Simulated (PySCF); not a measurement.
# Spectroscopy problems

Method: geometry from GFN2-xTB, shieldings: GIAO PBE0/pcSseg-1, J couplings at B3LYP/pcJ-1 (spin–dipole term left out of most H,H and C,H couplings), in PySCF (one conformer, non-relativistic, gas phase, rapidly exchanging positions averaged).

Referencing at the same level of theory: TMS for $^{1}$H (σref 31.72), $^{13}$C (σref 186.93). Multiplet labels drop J under 1 Hz and among equivalent protons, and merge close values. Unscaled 3J(H,H) run several per cent high. Shifts are as computed. Against solution values, carbons near 30 ppm lie about +3 ppm off and those near 130 ppm about +5 ppm. Of 1211 compounds with measured shifts, 218 miss one by over three times the rms of a fit or turn the order of signals round; such compounds aren't used in these exercises. OH and NH positions are gas-phase values without hydrogen bonding to other molecules.

Question: C6H6. $^{1}$H NMR (400 MHz, computed): δ 6.22 (t, J = 1.7 Hz, 2H), 4.07 (t, J = 1.6 Hz, 2H), 1.73 (quint, J = 1.7 Hz, 2H). $^{13}$C{$^{1}$H} NMR (computed): δ 141.8 (CH), 55.1 (CH), 38.7 (CH). Give a structure.

Answer: SMILES C1=CC2C3C1C23. The formula gives 4 degrees of unsaturation (3 rings in the answer). 3 carbon signals for 6 carbons: some carbons are equivalent by symmetry or fast rotation. Carbon types of the structure: 6 × CH, which accounts for all hydrogens. δC 141.8: alkene CH; as expected for a trigonal carbon in a double bond. δC 55.1, 38.7: three-membered-ring carbon. δH 6.22: hydrogen on an alkene CH; a vinylic proton, deshielded by the sp2 carbon and the C=C anisotropy. δH 4.07, 1.73: hydrogen on a three-membered-ring carbon.

The shifts were computed for this structure.

Question: C4H7NO. $^{1}$H NMR (300 MHz, computed): δ 7.77 (q, J = 3.0 Hz, 1H), 7.32 (ddq, J = 16.8, 10.7, 3.4 Hz, 1H), 4.70 (t, J = 3.3 Hz, 2H), 4.15 (dd, J = 10.7, 1.1 Hz, 1H), 4.09 (dd, J = 16.8, 1.1 Hz, 1H), 0.52 (br s, 1H). $^{13}$C{$^{1}$H} NMR (computed): δ 171.3 (CH), 150.3 (CH), 92.5 (CH2), 64.3 (CH2). Identify the compound.

Answer: `C=C/N=C\CO`. Rings plus π bonds: 2 (no ring in the answer). 4 carbon signals for 4 carbons: no two carbons are equivalent. Carbon types of the structure: 2 × CH, 2 × CH2, leaving 1 H on heteroatoms. δC 171.3: C=N carbon. δC 150.3: alkene CH; an sp2 carbon of a C=C bond. δC 92.5: terminal =CH2 carbon. δC 64.3: sp3 CH2 bonded to O; deshielded by the electronegative neighbour. The protons at 4.09 and 7.32 share a coupling of 16.8 Hz (vicinal, trans across C=C). The protons at 4.15 and 7.32 share a coupling of 10.7 Hz (vicinal, cis across C=C). The protons at 7.77 and 4.70 share a coupling of 3.0 Hz (vicinal).

The shifts were computed for this structure.

Wall-clock times with 12 to 13 atoms in the input: PBE0/pcSseg-1 NMR shielding (2 runs), 8.8 to 28 s each; B3LYP/pcJ-1 indirect spin-spin coupling (2 runs), 20 to 55 s each. They ran on one thread (processor not recorded). Each time covers all that its run computed.
